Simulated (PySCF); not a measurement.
Saddle point of C2H3Cl2F, closed shell (C₂H₃Cl₂F (FC(Cl)CCl) → C₂H₂Cl₂ (ClC=CCl) + HF; bonds formed: F1–H8; bonds broken: F1–C2, C5–H8), PBE0-D4/def2-TZVP structure:

```xyz
8
angstrom
F 1.0654 -1.2442 -0.7464
C 0.3368 0.5113 -0.3703
Cl -0.3218 1.0134 -1.8276
H 1.3422 0.8610 -0.1781
C -0.4222 -0.0501 0.6798
Cl -2.1468 -0.1702 0.5536
H -0.0709 0.1642 1.6835
H 0.2172 -1.0853 0.2055
```

Energies are electronic, without zero-point energy. Barriers and step energies count from the start structure reached by relaxing down the imaginary mode; all methods use the PBE0-D4 structures, on which another method's saddle can fall below an end. PySCF 2.14 with density fitting (its default auxiliary sets; JK sets also for MP2 and CCSD(T)); basis: def2-TZVPP, with def2-QZVPP for the basis limit; cores frozen in the correlated methods. B3LYP uses VWN-RPA correlation. Extrapolation: Hartree–Fock as exp(−7.88 √X), correlation as X^−2.97.

```csv
method,barrier (kJ/mol),step energy (kJ/mol)
SPW92,?,68.4
PBE-D4,?,46.0
r2SCAN-D4,256.5,56.6
PBE0-D4,?,58.6
B3LYP-D4,263.6,46.2
BHLYP-D4,304.1,61.9
wB97M-V,277.7,60.0
HF,356.5,67.4
MP2,283.9,42.8
CCSD,306.5,53.2
CCSD(T),288.8,48.5
```

**Question.** Fill in the withheld barriers. (An estimate is asked for; the value comes from the calculation.)

**Answer.** By the calculation: PBE0-D4 271.6; PBE-D4 232.9; SPW92 227.6 kJ/mol. Each is the energy of the saddle less that of the start structure, by the same method.

For comparison, the barrier by CCSD(T) at an estimated basis limit (MP2 extrapolated from triple and quadruple zeta, plus CCSD(T) − MP2 in triple zeta) is 283.7 kJ/mol.

The T1 diagnostic stays at or below 0.019.

For scale, one of the runs: CCSD(T)/def2-TZVPP, 219 basis functions, launched by `OMP_NUM_THREADS=4 python run.py`. Time: 14 min of wall clock on 4 CPU threads of an Arm Neoverse V2; the host was shared. Peak host memory: 4 GiB.
